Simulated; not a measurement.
The input, for the program:

```yaml
crystal:
  periodic: [false, false, false]
  atoms:
    - {symbol: B, position_ang: [0.000000, 0.000000, 0.115089]}
    - {symbol: B, position_ang: [0.000000, 0.000000, -1.407623]}
    - {symbol: H, position_ang: [0.000000, 0.000000, 1.292533]}
basis:
  gaussian: {orbitals: 6-31G}
magnetization: {spin_polarized: true, initial_magnetization: 1}
correlation: {method: mp2, electrons: outside_noble_gas}
symmetry: c1
```

```sh
$ dft run in.yaml --threads 1 --pin off --events-out ev --progress --plain --max-ram 2393MiB
```

Problem. What does the program do with this input?

Solution. Refused. The input was made wrong on purpose (unknown input key), so the run isn't a sound calculation of what was asked.
```
Error: YAML parse error: error: line 11 column 1: unknown field `symmetry`, expected one of crystal, accuracy, basis, kpoints, hamiltonian, magnetization, projection, total_charge, correlation, batch, efield, external_charges, scf, relax, neb, saddle, md, ramp, phonons, dielectric, real_time, elastic, magnetic_configurations, gw, evaluate, workflow, output, checkpoint, execution
  --> <input>:11:1
   |
 9 | magnetization: {spin_polarized: true, initial_magnetization: 1}
10 | correlation: {method: mp2, electrons: outside_noble_gas}
11 | symmetry: c1
   | ^ unknown field `symmetry`, expected one of crystal, accuracy, basis, kpoints, hamiltonian, magnetization, projection, total_charge, correlation, batch, efield, external_charges, scf, relax, neb, saddle, md, ramp, phonons, dielectric, real_time, elastic, magnetic_configurations, gw, evaluate, workflow, output, checkpoint, execution
```

Time and hardware: the MP2/6-31G run behind this (3 atoms in its input) lasted 0.03 s of wall time on one thread of Arm Neoverse V1. The host was shared, so the time is rough. The program was a development build.
